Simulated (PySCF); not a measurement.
PySCF input (BP86/def2-TZVPD):

```python
from pyscf import gto, scf, dft

mol = gto.M(
    atom='''
    Se    0.00000000    0.00000000    0.00000000
    ''',
    basis='def2-tzvpd',
    charge=0,
    spin=2,
    symmetry='D2h',
    verbose=4,
)

mf = dft.UKS(mol, xc='bp86').density_fit(auxbasis='def2-universal-jkfit')
mf.grids.level = 3
mf.conv_tol = 1e-9
mf.max_cycle = 100
mf.max_memory = 1500
mf.kernel()
if not mf.converged:
    mf = mf.newton()
    mf.kernel(mf.make_rdm1())
mf.analyze()
```

End of the output:

```
Extra cycle  E= -2401.75857855195  delta_E= -3.18e-12  |g|= 2.91e-07  |ddm|= 2.35e-06
converged SCF energy = -2401.75857855195  <S^2> = 2.0025385  2S+1 = 3.0016919
**** SCF Summaries ****
Total Energy =                       -2401.758578551953178
Nuclear Repulsion Energy =               0.000000000000000
One-electron Energy =                -3342.129576850014928
Two-electron Energy =                  940.370998298061863
Two-electron Coulomb Energy =         1027.729238469719803
DFT Exchange-Correlation Energy =      -87.358240171657968
HOMO-LUMO gap [eV] =                     0.286929241974196
Wave-function symmetry = B1g
alpha occupancy for each irrep:     Ag  B1g  B2g  B3g   Au  B1u  B2u  B3u
                                     6    1    1    1    0    3    3    3
beta  occupancy for each irrep:     Ag  B1g  B2g  B3g   Au  B1u  B2u  B3u
                                     6    1    1    1    0    3    2    2
**** MO energy ****
alpha MO #1 (Ag #1), energy= -452.278014054503 occ= 1
alpha MO #2 (Ag #2), energy= -57.477347429189 occ= 1
alpha MO #3 (B2u #1), energy= -51.62739510167 occ= 1
alpha MO #4 (B3u #1), energy= -51.62739510167 occ= 1
alpha MO #5 (B1u #1), energy= -51.6209937596271 occ= 1
alpha MO #6 (Ag #3), energy= -7.58714041855131 occ= 1
alpha MO #7 (B2u #2), energy= -5.58083767083611 occ= 1
alpha MO #8 (B3u #2), energy= -5.58083767083611 occ= 1
alpha MO #9 (B1u #2), energy= -5.56274294537273 occ= 1
alpha MO #10 (Ag #4), energy= -2.02461865091828 occ= 1
alpha MO #11 (B1g #1), energy= -2.02461865083202 occ= 1
alpha MO #12 (B2g #1), energy= -2.0106669153418 occ= 1
alpha MO #13 (B3g #1), energy= -2.0106669153418 occ= 1
alpha MO #14 (Ag #5), energy= -2.00603670327625 occ= 1
alpha MO #15 (Ag #6), energy= -0.641947503420403 occ= 1
alpha MO #16 (B2u #3), energy= -0.280069716762814 occ= 1
alpha MO #17 (B3u #3), energy= -0.280069716762813 occ= 1
alpha MO #18 (B1u #3), energy= -0.2386453032458 occ= 1
alpha MO #19 (Ag #7), energy= 0.0054812511751452 occ= 0
alpha MO #20 (B2u #4), energy= 0.0269970684437471 occ= 0
alpha MO #21 (B3u #4), energy= 0.0269970684437459 occ= 0
alpha MO #22 (B1u #4), energy= 0.030839591564418 occ= 0
alpha MO #23 (Ag #8), energy= 0.0784456648692933 occ= 0
alpha MO #24 (B1g #2), energy= 0.0784456711430406 occ= 0
alpha MO #25 (B2g #2), energy= 0.0867195196492858 occ= 0
alpha MO #26 (B3g #2), energy= 0.0867195196492858 occ= 0
alpha MO #27 (Ag #9), energy= 0.0908059000960666 occ= 0
alpha MO #28 (B2u #5), energy= 0.264431066171737 occ= 0
alpha MO #29 (B3u #5), energy= 0.26443106617175 occ= 0
alpha MO #30 (B1u #5), energy= 0.279918138855261 occ= 0
alpha MO #31 (Ag #10), energy= 0.321850290101652 occ= 0
alpha MO #32 (B1g #3), energy= 0.321850297373366 occ= 0
alpha MO #33 (B2g #3), energy= 0.340277818804441 occ= 0
alpha MO #34 (B3g #3), energy= 0.340277818804442 occ= 0
alpha MO #35 (Ag #11), energy= 0.347450361936274 occ= 0
alpha MO #36 (Ag #12), energy= 0.544100310739399 occ= 0
alpha MO #37 (Ag #13), energy= 1.16936201966736 occ= 0
alpha MO #38 (B1g #4), energy= 1.1693620216615 occ= 0
alpha MO #39 (B2u #6), energy= 1.19007756111599 occ= 0
alpha MO #40 (B3u #6), energy= 1.19007756111599 occ= 0
alpha MO #41 (B2g #4), energy= 1.19483944889718 occ= 0
alpha MO #42 (B3g #4), energy= 1.19483944889716 occ= 0
alpha MO #43 (Ag #14), energy= 1.20468437732582 occ= 0
alpha MO #44 (Au #1), energy= 1.21711861372268 occ= 0
alpha MO #45 (B1u #6), energy= 1.21711861372092 occ= 0
alpha MO #46 (B2u #7), energy= 1.23420624303606 occ= 0
alpha MO #47 (B3u #7), energy= 1.23420624303607 occ= 0
alpha MO #48 (B1u #7), energy= 1.23997799162595 occ= 0
alpha MO #49 (B2u #8), energy= 1.3569163954451 occ= 0
alpha MO #50 (B3u #8), energy= 1.35691639544503 occ= 0
alpha MO #51 (B1u #8), energy= 1.38940494701995 occ= 0
alpha MO #52 (Ag #15), energy= 3.39086336096282 occ= 0
alpha MO #53 (B1g #5), energy= 3.39086336146222 occ= 0
alpha MO #54 (B2g #5), energy= 3.41624285212065 occ= 0
alpha MO #55 (B3g #5), energy= 3.41624285212057 occ= 0
alpha MO #56 (Ag #16), energy= 3.42515358773398 occ= 0
alpha MO #57 (Ag #17), energy= 6.12604225572259 occ= 0
beta  MO #1 (Ag #1), energy= -452.274675713433 occ= 1
beta  MO #2 (Ag #2), energy= -57.4757398423715 occ= 1
beta  MO #3 (B2u #1), energy= -51.6235310543234 occ= 1
beta  MO #4 (B3u #1), energy= -51.6235310543234 occ= 1
beta  MO #5 (B1u #1), energy= -51.6196611908348 occ= 1
beta  MO #6 (Ag #3), energy= -7.58255893869354 occ= 1
beta  MO #7 (B2u #2), energy= -5.57412143958011 occ= 1
beta  MO #8 (B3u #2), energy= -5.57412143958012 occ= 1
beta  MO #9 (B1u #2), energy= -5.56051614692656 occ= 1
beta  MO #10 (Ag #4), energy= -2.01430822993579 occ= 1
beta  MO #11 (B1g #1), energy= -2.01430822981524 occ= 1
beta  MO #12 (B2g #1), energy= -2.00502787323983 occ= 1
beta  MO #13 (B3g #1), energy= -2.00502787323982 occ= 1
beta  MO #14 (Ag #5), energy= -2.00167850220808 occ= 1
beta  MO #15 (Ag #6), energy= -0.582590042989866 occ= 1
beta  MO #16 (B1u #3), energy= -0.216735085297513 occ= 1
beta  MO #17 (B2u #3), energy= -0.206190630055013 occ= 0
beta  MO #18 (B3u #3), energy= -0.206190630055016 occ= 0
beta  MO #19 (Ag #7), energy= 0.0199843739748164 occ= 0
beta  MO #20 (B1u #4), energy= 0.0316379762389534 occ= 0
beta  MO #21 (B2u #4), energy= 0.0344785093681725 occ= 0
beta  MO #22 (B3u #4), energy= 0.0344785093681772 occ= 0
beta  MO #23 (B2g #2), energy= 0.0986935952468657 occ= 0
beta  MO #24 (B3g #2), energy= 0.0986935952468649 occ= 0
beta  MO #25 (Ag #8), energy= 0.103827929794093 occ= 0
beta  MO #26 (Ag #9), energy= 0.108514026457918 occ= 0
beta  MO #27 (B1g #2), energy= 0.108641711404159 occ= 0
beta  MO #28 (B1u #5), energy= 0.288552618755841 occ= 0
beta  MO #29 (B2u #5), energy= 0.297422001133394 occ= 0
beta  MO #30 (B3u #5), energy= 0.297422001133409 occ= 0
beta  MO #31 (B2g #3), energy= 0.367514246667949 occ= 0
beta  MO #32 (B3g #3), energy= 0.367514246667947 occ= 0
beta  MO #33 (Ag #10), energy= 0.372719316576623 occ= 0
beta  MO #34 (Ag #11), energy= 0.378700948792093 occ= 0
beta  MO #35 (B1g #3), energy= 0.378783998962515 occ= 0
beta  MO #36 (Ag #12), energy= 0.579707660054426 occ= 0
beta  MO #37 (B2g #4), energy= 1.23103262545275 occ= 0
beta  MO #38 (B3g #4), energy= 1.23103262545271 occ= 0
beta  MO #39 (Ag #13), energy= 1.2356964543938 occ= 0
beta  MO #40 (Ag #14), energy= 1.241144455157 occ= 0
beta  MO #41 (B1g #4), energy= 1.2411654891694 occ= 0
beta  MO #42 (Au #1), energy= 1.28061476779883 occ= 0
beta  MO #43 (B1u #6), energy= 1.28061476967572 occ= 0
beta  MO #44 (B1u #7), energy= 1.28117729302294 occ= 0
beta  MO #45 (B2u #6), energy= 1.28186730444864 occ= 0
[...]
```
